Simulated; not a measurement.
**Relaxing LiPd₃**

Theory: DFT PBE, scalar-relativistic, plane waves, PAW. Cutoff 420 eV, Γ-centred k mesh, Gaussian smearing, no spin polarisation in the final step.

LiPd₃ was placed on the AlF3 structure type (R-3c, No. 167), with Li in place of Al, Pd in place of F, at a guessed volume.

```
CELL_PARAMETERS angstrom
2.73645 1.57989 4.60512
-2.73645 1.57989 4.60512
0.00000 -3.15978 4.60512
ATOMIC_POSITIONS crystal
Li 0.50000 0.50000 0.50000
Li 0.00000 0.00000 0.00000
Pd 0.17750 0.32250 0.75000
Pd 0.75000 0.17750 0.32250
Pd 0.32250 0.75000 0.17750
Pd 0.82250 0.67750 0.25000
Pd 0.25000 0.82250 0.67750
Pd 0.67750 0.25000 0.82250
```

Steps on the 6×6×6 mesh (8 atoms). 11 of 20 steps are shown, and the free energy counts from the last. Trial steps that were taken back and renewals of the plane-wave basis can be among the rows.

```tsv
step	ΔF (meV/atom)	V (Å³/atom)	P (GPa)	largest force component (eV/Å)
1	1031.6	14.93	21.39	1.313
3	610.0	16.47	-0.85	1.154
4	434.7	16.23	-4.91	1.093
6	261.3	15.39	-1.82	0.211
8	190.4	15.07	1.12	0.104
10	111.8	14.89	2.75	0.076
11	79.1	14.96	1.76	0.047
13	65.7	14.94	0.54	0.009
15	42.2	15.00	2.99	0.017
17	2.5	15.17	1.20	0.068
20	0.0	15.28	0.14	0.020
```

A final relaxation ran on a 12×12×12 mesh. The relaxed crystal, R-3c (No. 167):

Space group R-3c:H (No. 167). a = 6.966 Å, b = 6.966 Å, c = 8.731 Å, α = 90.00°, β = 90.00°, γ = 120.00°
```tsv
atom	site	symmetry	x	y	z
Li	6b	-3.	0.3333	0.6667	0.1667
Pd	18e	.2	0.5700	0.6667	0.4167
```

```yaml
Volume_per_atom: 15.29 Å³
Density: 8.86 g/cm³
Energy_over_the_elements: -0.08 eV/atom
Gap_on_the_12×12×12_mesh: 0 eV (a metal)
```

Energies over the elements count from the elements' standard structures at the same level, with no empirical corrections.

The final run used a 12×12×12 mesh on its 8-atom cell and 0.10 eV smearing. The k mesh leaves about 4 meV/atom of noise in metals.

A structure relaxed within its symmetry needn't be a true minimum.

Cost: 3 runs of about 12 core-minutes in all, on Arm Neoverse V2 (shared hosts).